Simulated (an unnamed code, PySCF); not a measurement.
# Data sheet of CH2F2 (SMILES FCF)

**Molecular properties.** Dipole moment: 2.03 D (CAM-B3LYP/def2-TZVPD, PySCF) [1]. Dipole moment: 2.01 D (M06-2X/def2-TZVPD, PySCF) [2]. Dipole moment: 1.81 D (PBE/def2-TZVPD, PySCF) [2]. Highest occupied level: -11.61 eV (CAM-B3LYP/def2-TZVPD, PySCF) [1]. Highest occupied level: -11.79 eV (M06-2X/def2-TZVPD, PySCF) [2]. Highest occupied level: -8.17 eV (PBE/def2-TZVPD, PySCF) [2]. Mean static polarisability: 17.9 bohr³ (CAM-B3LYP/def2-TZVPD, PySCF) [1]. Mean static polarisability: 17.4 bohr³ (M06-2X/def2-TZVPD, PySCF) [2]. Mean static polarisability: 19.0 bohr³ (PBE/def2-TZVPD, PySCF) [2]. Orbital gap: 12.53 eV (CAM-B3LYP/def2-TZVPD, PySCF) [1]. Orbital gap: 12.24 eV (M06-2X/def2-TZVPD, PySCF) [2]. Orbital gap: 8.04 eV (PBE/def2-TZVPD, PySCF) [2]. Atomisation energy: 437.8 kcal/mol (CCSD(T)/CBS(cc-pVQZ,cc-pV5Z) + [CCSDT(Q) - CCSD(T)]/cc-pVTZ + core + X2C, the unnamed code) [3].

[1] gas phase, geometry TPSSh-D3(BJ)/def2-TZVP. [2] gas phase, geometry ωB97X-D3(BJ)/def2-TZVP. [3] electronic, to ground-state atoms. No spin-orbit coupling.

Each value carries the errors of the level beside it; levels differ from row to row.
